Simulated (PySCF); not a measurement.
Compound: C4H11N.
Bonds: C1–C2, C2–C3, C3–N4, N4–C5. Hydrogens: H6, H7, H8 on C1; H9, H10 on C2; H11, H12 on C3; H13 on N4; H14, H15, H16 on C5.

The same species was optimised twice, with GFN2-xTB and with PBE0-D3(BJ)/def2-SVP (PySCF), and the same property calculations (PySCF, gas phase) were run on both structures.

| coordinate | GFN2-xTB | PBE0-D3(BJ)/def2-SVP | change |
| --- | --- | --- | --- |
| C1–H7 (Å) | 1.088 | 1.102 | +0.014 |
| C1–H8 (Å) | 1.088 | 1.102 | +0.014 |
| C1–H6 (Å) | 1.087 | 1.100 | +0.013 |
| C2–H9 (Å) | 1.093 | 1.106 | +0.013 |
| C5–H14 (Å) | 1.091 | 1.103 | +0.012 |
| C5–H16 (Å) | 1.089 | 1.101 | +0.012 |
| C2–H10 (Å) | 1.091 | 1.103 | +0.012 |
| C5–H15 (Å) | 1.102 | 1.113 | +0.011 |
| C3–H12 (Å) | 1.095 | 1.106 | +0.011 |
| C3–H11 (Å) | 1.106 | 1.117 | +0.011 |
| C3–N4 (Å) | 1.451 | 1.442 | -0.009 |
| N4–C5 (Å) | 1.447 | 1.439 | -0.008 |
| C2–C3 (Å) | 1.525 | 1.520 | -0.005 |
| C1–C2 (Å) | 1.523 | 1.519 | -0.004 |
| N4–H13 (Å) | 1.017 | 1.017 | 0.000 |
| H11–C3–H12 (°) | 107.5 | 105.3 | -2.2 |
| H9–C2–H10 (°) | 107.7 | 106.0 | -1.7 |
| H14–C5–H16 (°) | 108.6 | 107.1 | -1.5 |
| C1–C2–C3 (°) | 111.8 | 113.3 | +1.5 |
| C3–N4–C5 (°) | 113.0 | 114.4 | +1.4 |
| H14–C5–H15 (°) | 108.1 | 106.8 | -1.3 |
| N4–C5–H14 (°) | 108.6 | 109.9 | +1.3 |
| N4–C5–H15 (°) | 113.5 | 114.7 | +1.2 |
| C1–C2–C3–N4 (°) | -174 | -177 | -3 |
| C2–C3–N4–C5 (°) | -178 | 180 | -2 |

Rotational constants: A = 18752, B = 2066, C = 1960 MHz (GFN2-xTB) against A = 18966, B = 2047, C = 1945 MHz (PBE0-D3(BJ)/def2-SVP). Atoms that the bonding makes alike are paired by their places after alignment.

On the GFN2-xTB structure: HOMO (eV) -6.28 [PBE0/pcSseg-1]; LUMO (eV) 1.57 [PBE0/pcSseg-1]; dipole (D) 0.96 [PBE0/pcSseg-1]; GIAO shielding of C1 (ppm) 172.7 [PBE0/pcSseg-1]; GIAO shielding of C2 (ppm) 158.1 [PBE0/pcSseg-1]; GIAO shielding of C3 (ppm) 126.4 [PBE0/pcSseg-1]; GIAO shielding of N4 (ppm) 217.2 [PBE0/pcSseg-1]; GIAO shielding of C5 (ppm) 146.5 [PBE0/pcSseg-1].

What do these properties become on the PBE0-D3(BJ)/def2-SVP structure?

```tsv
property	level	on GFN2-xTB	on PBE0-D3(BJ)/def2-SVP	change
HOMO (eV)	PBE0/pcSseg-1	-6.28	-6.25	+0.03
LUMO (eV)	PBE0/pcSseg-1	1.57	1.56	-0.01
dipole (D)	PBE0/pcSseg-1	0.96	0.88	-0.08
energy, GFN2-xTB geometry as zero (kcal/mol)	PBE0/pcSseg-1	0.0	-0.4	-0.4
GIAO shielding of C1 (ppm)	PBE0/pcSseg-1	172.7	170.8	-1.9
GIAO shielding of C2 (ppm)	PBE0/pcSseg-1	158.1	156.9	-1.2
GIAO shielding of C3 (ppm)	PBE0/pcSseg-1	126.4	126.9	+0.5
GIAO shielding of N4 (ppm)	PBE0/pcSseg-1	217.2	219.3	+2.1
GIAO shielding of C5 (ppm)	PBE0/pcSseg-1	146.5	145.9	-0.6
```

The heavy atoms differ by 0.022 Å rms after alignment (one structure mirrored). Among all bonds C1–H6, C1–H7, C1–H8 and C2–H9 change most and about equally (+0.013 to +0.014 Å). Changes are differences of the printed values. Neither structure is proved a minimum here.

Shape of the structure used: `[CH3:1][CH2:2][CH2:3][NH:4][CH3:5]`: C1–C2–C3–N4 -177°, C2–C3–N4–C5 180°.

Wall times with 16 atoms in the input: PBE0/pcSseg-1 NMR shielding (2 runs), 13 to 14 s each; PBE0-D3(BJ)/def2-SVP geometry optimisation, 31 s. They ran on one thread of Intel Xeon at 2.3 GHz. The times give a sense of scale, and aren't a controlled comparison. The hosts were shared, so the times are rough.
